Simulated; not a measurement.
Reaction: CH4O (SMILES OC) → CH4O+ (parent SMILES CO, doublet) + e-
Each species at its own B3LYP-D3(BJ)/def2-TZVP minimum.

Total energies in hartree. Radicals and triplets start from unrestricted determinants; spin-orbit coupling is neglected. Correlated methods leave the cores frozen. No relativity.

```csv
species,HF/cc-pVTZ,CCSD(T)/cc-pVTZ,HF/cc-pVQZ,CCSD(T)/cc-pVQZ,CCSD(T)/cc-pVDZ,CCSDT(Q)/cc-pVDZ
"1: CH4O (methanol, SMILES CO)",-115.08908,-115.55073,-115.09858,-115.58888,-115.42014,-115.42130
"2: CH4O+ (parent SMILES CO, doublet)",-114.73008,-115.15412,-114.73841,-115.18767,-115.03792,-115.03940
```

Work out the adiabatic ionisation energy (0 K, harmonic B3LYP-D3(BJ) zero-point energies) in eV: take Hartree-Fock from cc-pVQZ, extrapolate the CCSD(T) correlation energy as X^-3 (X = 3, 4), and add CCSDT(Q) - CCSD(T) in cc-pVDZ. The further terms named in the bracket sum to -0.00414 hartree. 1 hartree = 27.211 eV.


Species 1: correlation (64·(-0.49030) - 27·(-0.46165))/37 = -0.51121; step -0.00116; E1 = -115.09858 + (-0.51121) + (-0.00116) = -115.61095
Species 2: correlation (64·(-0.44926) - 27·(-0.42404))/37 = -0.46766; step -0.00148; E2 = -114.73841 + (-0.46766) + (-0.00148) = -115.20755
-1·E1 +1·E2 -0.00414 = 0.39926 hartree = 10.86 eV. Measured: 10.84 eV (CCCBDB table in ASE). The composite differs from it by +0.02 eV; core, relativistic and spin-orbit terms are not in it.
